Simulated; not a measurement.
`CC(C)(F)Cl` + H₂O → `CC(C)(O)Cl` + H–F at 700 K and 1 bar (formal hydrolysis of a C–F bond).

Calculated with an electronic-structure code (gas phase, PBE0-D4/def2-TZVP geometries, no zero-point term in ΔE). CBS: MP2 limit from def2 TZ/QZ plus the TZ coupled-cluster correction, frozen cores. This one scheme is used for every species. One conformer a species, not always the lowest.

```json
{"species": "`CC(C)(F)Cl`", "CCSD(T)/CBS energy (Eh)": "-677.35124", "H − E (kJ/mol)": "298.7", "S (J/(mol·K))": "427.9"}
{"species": "H₂O", "CCSD(T)/CBS energy (Eh)": "-76.37941", "H − E (kJ/mol)": "80.5", "S (J/(mol·K))": "218.4"}
{"species": "`CC(C)(O)Cl`", "CCSD(T)/CBS energy (Eh)": "-653.33667", "H − E (kJ/mol)": "336.6", "S (J/(mol·K))": "440.3"}
{"species": "H–F", "CCSD(T)/CBS energy (Eh)": "-100.39570", "H − E (kJ/mol)": "45.2", "S (J/(mol·K))": "198.5"}
```

H − E and S are ideal-gas, rigid-rotor, harmonic terms from PBE0-D4/def2-TZVP, for one conformer and one mirror image of each species. 1 Eh = 2625.50 kJ/mol, R = 8.31446 J/(mol·K).

By hand: ΔE, ΔH, ΔS and ΔG.

ΔE = (-653.33667) + (-100.39570) − (-677.35124) − (-76.37941) = -0.00172 Eh = -4.5 kJ/mol. Δ(H − E) = 336.6 + 45.2 − 298.7 − 80.5 = 2.6, so ΔH = -1.9 kJ/mol. ΔS = 440.3 + 198.5 − 427.9 − 218.4 = -7.5 J/(mol·K). ΔG = -1.9 − 700 × (-7.5)/1000 = 3.4 kJ/mol.

By hand: the equilibrium constant, and the temperature at which ΔG would vanish if ΔH and ΔS stayed fixed.

log₁₀ K = −ΔG/(RT ln 10) = -0.3. ΔG = 0 at ΔH/ΔS = 253 K, though so small a ΔH makes that figure unsure.

TΔS isn't small against ΔH here. The sign of ΔG lies within the doubt. A doubt of 5 kJ/mol in ΔE shifts log₁₀ K by 0.4 here. Other conformers and mirror images would add mixing entropy, several J/(mol·K) or more a flexible species. These are equilibria of isolated gas molecules and say nothing of rates. Largest T1 diagnostic: 0.010 (customary marks: 0.02 for closed shells, 0.045 for open ones).

Wall times of runs on species here (2 to 12 atoms): PBE0-D4/def2-TZVP relaxation (4 runs), 0.76 to 21 s each; PBE0-D4/def2-TZVP vibrational analysis (4 runs), 0.8 s to 2.6 min each. They ran on 2 to 4 threads of Arm Neoverse V1 or Arm Neoverse V2 (where recorded). Some hosts were shared, and the program was a development build.
